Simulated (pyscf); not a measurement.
Addition across a multiple bond or ene-type step: `[O]=[Mo](=[O])[Cl]` [doublet] + `[OH2]` → `[O]=[Mo]([OH])([OH])[Cl]` [doublet]

Gas phase, doublet surface, charge 0. Bonds broken: O4–H6. Bonds formed: O1–H6, Mo2–O4. Single points on ωB97X-D3(BJ)/def2-SVP structures (PySCF, gas phase).

Transition state (Å):

```xyz
7

O     -0.1942    -0.6414     1.6418
Mo    -0.2128    -0.5799    -0.1311
O      0.0688     0.9272    -0.7460
O     -2.1661    -0.6949     0.5337
Cl     0.7492    -2.3975    -1.1372
H     -1.4818    -0.7820     1.4915
H     -2.7680    -1.4104     0.2908
```

One imaginary mode, 1401i cm⁻¹; descent along it reached the two sides named, in the forms told below.

```
bond    change  reactant side (Å)  saddle  product side
------  ------  -----------------  ------  ------------
O4–H6   breaks              0.967   1.180           3.4
O1–H6    forms                3.5   1.304         0.967
Mo2–O4   forms              2.164   2.067         1.874
```

Electronic energies relative to the separated reactants (kcal/mol):

```csv
level,barrier,reaction energy,reverse barrier
ωB97X-D3(BJ)/def2-TZVP,-6.1,-42.9,36.8
PBE/def2-TZVP,-4.4,-34.5,30.0
r²SCAN/def2-TZVP,-5.8,-38.3,32.5
B3LYP-D3(BJ)/def2-TZVP,-4.0,-39.2,35.3
PBE0-D3(BJ)/def2-TZVP,-5.9,-40.2,34.3
M06-2X/def2-TZVP,-4.9,-40.1,35.1
ωB97M-D3(BJ)/def2-TZVP,-3.8,-40.0,36.2
HF/def2-TZVP,8.3,-41.1,49.4
```

With ωB97M-D3(BJ)/def2-TZVP energies and thermal terms (ideal gas, 1 atm, RRHO with modes under 100 cm⁻¹ raised to 100, one conformer, R ln 2 for chiral ones without a mode under 150 cm⁻¹), in kcal/mol:

```csv
T (K),ΔH‡,ΔG‡,ΔH,ΔG
298,-5.4,6.0,-39.3,-28.7
600,-5.3,17.5,-38.3,-18.3
900,-4.6,28.7,-37.0,-8.7
1200,-3.8,39.7,-35.7,+0.6
```

On the reactant side the descent ends in an adduct with a Mo–O contact, 28.7 kcal/mol under the separated species and 22.7 kcal/mol under the saddle at ωB97X-D3(BJ)/def2-TZVP. At ωB97X-D3(BJ)/def2-TZVP, PBE, r²SCAN, B3LYP-D3(BJ), PBE0-D3(BJ), M06-2X, ωB97M-D3(BJ) the saddle lies under the separated reactants, which points to a path from their complex (located at ωB97X-D3(BJ) alone). What is counted as formed (Mo–O) is already present as a longer contact in the reactant adduct; forming that adduct is a step of its own. One saddle was located; it need not be the lowest between these sides. In the HF row the reactant MoO₂Cl is strongly spin-contaminated (⟨S²⟩ 1.42, against 0.75 for a pure doublet; the product has 0.78), so HF's barrier and reaction energy don't belong to a clean doublet reactant. Open-shell species with a d-block atom are treated with a single determinant here; other states, and whether the spin sits on metal or ligand, were not checked. Elements past Kr carry the def2 core potentials, without spin-orbit coupling.
